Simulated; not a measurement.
**Structure relaxation of ZrCl2**

Theory: DFT PBE, scalar-relativistic, plane waves, PAW. Cutoff 420 eV, Γ-centred k mesh, Gaussian smearing, no spin polarisation in the final step.

The start puts ZrCl2 on the sites of a reported LaI2 cell (I4/mmm, No. 139), with Zr in place of La, Cl in place of I, at a guessed volume.

```xyz
3
Lattice="-1.7802 1.7802 6.3409 1.7802 -1.7802 6.3409 1.7802 1.7802 -6.3409" Properties=species:S:1:pos:R:3 pbc="T T T"
Zr    0.0000    0.0000    0.0000
Cl    0.0000    0.0000    4.6289
Cl    0.0000    0.0000    8.0530
```

Steps on the 6×6×6 mesh (3 atoms). 8 of 8 steps are shown, and the free energy counts from the last. Trial steps that were taken back and renewals of the plane-wave basis can be among the rows.

```tsv
step	ΔF (meV/atom)	V (Å³/atom)	P (GPa)	largest force component (eV/Å)
1	381.1	26.79	-11.86	1.172
2	105.3	23.90	-7.56	0.503
3	9.0	21.46	0.12	0.073
4	5.0	21.59	0.37	0.046
5	1.9	22.29	0.40	0.005
6	0.4	23.12	0.03	0.006
7	0.0	23.61	0.10	0.012
8	0.0	23.61	0.11	0.012
```

A final relaxation ran on a 20×20×20 mesh. The relaxed crystal, I4/mmm (No. 139):

Space group I4/mmm (No. 139). a = 3.194 Å, b = 3.194 Å, c = 14.315 Å, α = 90.00°, β = 90.00°, γ = 90.00°
```json
{"atom": "Zr", "site": "2a", "symmetry": "4/mmm", "x": "0.0000", "y": "0.0000", "z": "0.0000"}
{"atom": "Cl", "site": "4e", "symmetry": "4mm", "x": "0.0000", "y": "0.0000", "z": "0.3915"}
```

```
Volume per atom          : 24.3 Å³
Density                  : 3.7 g/cm³
Energy over the elements : -1.42 eV/atom
Gap on the 20×20×20 mesh : 0 eV (a metal)
```

The zero of energy is the elements' standard structures at the same level (Cl₂ as a molecule); no fitted shifts are applied.

The final run used a 20×20×20 mesh on its 3-atom cell and 0.10 eV smearing. The k mesh leaves about 4 meV/atom of noise in metals. Weakly bound directions are ill-defined at this level, which has no dispersion term.

Symmetry constrained the relaxation, so the result can be a saddle point.

Cost: 3 runs of about 5.8 core-minutes in all, on Arm Neoverse V2 (shared hosts).